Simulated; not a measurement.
C6H6O, charge -1, doublet, at a GFN2-xTB geometry (a state made from the parent by changing its charge; the spin is typed, not shown lowest) (a gas-phase anion, which may not be bound at this level). Base run: BLYP/3-21G run with an electronic-structure code.

Here is a job for the program.
Input:
```yaml
crystal:
  periodic: [false, false, false]
  atoms:
    - {symbol: O, position_ang: [2.30324766, -0.29044936, -0.28643210]}
    - {symbol: C, position_ang: [0.91161207, -0.12210984, -0.11657696]}
    - {symbol: C, position_ang: [0.08230356, -1.14396439, -0.51884983]}
    - {symbol: C, position_ang: [-1.35179185, -0.97435132, -0.34554535]}
    - {symbol: C, position_ang: [-1.82996128, 0.19529056, 0.21165716]}
    - {symbol: C, position_ang: [-0.99354446, 1.21468726, 0.61234545]}
    - {symbol: C, position_ang: [0.44236935, 1.05263351, 0.44230941]}
    - {symbol: H, position_ang: [2.70457944, 0.51868873, 0.04940787]}
    - {symbol: H, position_ang: [0.48497307, -2.04922457, -0.95231280]}
    - {symbol: H, position_ang: [-2.02104399, -1.76934461, -0.65687925]}
    - {symbol: H, position_ang: [-2.90810189, 0.31686675, 0.33928197]}
    - {symbol: H, position_ang: [-1.37718144, 2.13113254, 1.04953689]}
    - {symbol: H, position_ang: [1.12486915, 1.84236136, 0.75038290]}
basis:
  gaussian:
    orbitals: 3-21G.json
hamiltonian:
  xc: blyp
total_charge: -1
magnetization: {spin_polarized: true, initial_magnetization: 1}
```
The basis file holds 3-21G in the JSON format of the Basis Set Exchange.

Variants of this job, named by their change:

| change | ΔE vs base (kcal/mol) | <S^2> |
|---|---|---|
| base | 0.000 | 0.755 |
| charge = -2; multiplicity = 1 | 204.2 | 0.000 |
| reference = restricted open-shell | 0.507 | 0.750 |
| charge = 0; multiplicity = 1 | -50.52 | 0.000 |
| charge = 1; multiplicity = 2 | ? | ? |
| charge = -1; multiplicity = 6; reference = restricted open-shell | 240.9 | 8.750 |
| charge = -1; multiplicity = 6 | 239.9 | 8.754 |
| charge = -1; multiplicity = 4 | ? | ? |
| charge = -1; multiplicity = 4; reference = restricted open-shell | 107.6 | 3.750 |
| charge = 0; multiplicity = 3 | ? | ? |

### Question
Some entries are withheld; supply them.

### Answer

- charge = 1; multiplicity = 2, ΔE vs base (kcal/mol): 136.2
- charge = 1; multiplicity = 2, <S^2>: 0.754
- charge = -1; multiplicity = 4, ΔE vs base (kcal/mol): 106.8
- charge = -1; multiplicity = 4, <S^2>: 3.753
- charge = 0; multiplicity = 3, ΔE vs base (kcal/mol): 43.29
- charge = 0; multiplicity = 3, <S^2>: 2.006

All states are at the same geometry, so the differences are vertical. Another spin state of an ion may lie lower. Anions depend strongly on diffuse functions, and one that lies above the neutral species isn't bound at this level. A row whose <S^2> is well above S(S+1) is a mixture of spin states.
